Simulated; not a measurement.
Molecule: sum formula AlN₂H₄F (charge 0, singlet). 
Structure (B3LYP-D3(BJ)/def2-TZVP minimum search):
```
Al
F 1 1.6569
N 1 1.7617 2 118.11
H 3 1.0068 1 125.59 2 180.00
H 3 1.0072 4 110.45 1 180.00
N 1 1.7617 2 118.11 3 -180.00
H 6 1.0068 1 125.59 2 180.00
H 6 1.0072 7 110.45 1 180.00
```
Charge 0, spin multiplicity 1.


Quantity: enthalpy of formation at 298 K (from the atomisation energy, B3LYP-D3(BJ)/def2-TZVP harmonic zero-point and thermal terms from the program, and the atoms' enthalpies of formation in the G2/97 table; no spin-orbit terms, and no core term in the frozen-core levels), in kcal/mol. Correlated levels leave the core frozen unless marked. Open shells are spin-unrestricted. Spin-orbit coupling is left out. No relativistic terms. The coupled-cluster limit lacks core correlation, which all-electron functionals hold. Basis-set limits of correlation are two-point, X^-3; Hartree-Fock from the larger set.

| level | program | enthalpy of formation at 298 K (kcal/mol) |
|---|---|---|
| HF/cc-pV(T+d)Z | unnamed code | 78.9 |
| SVWN5/def2-TZVPD | unnamed code | -233.3 |
| revPBE/def2-TZVPD | unnamed code | -119.1 |
| r2SCAN-D4/def2-TZVPD | unnamed code + dftd4 | -133.8 |

What does CCSD(T)/CBS(aug-cc-pV(T+d)Z,aug-cc-pV(Q+d)Z) give?

-142.6 kcal/mol, so r2SCAN-D4/def2-TZVPD differs from it by 8.8 kcal/mol.
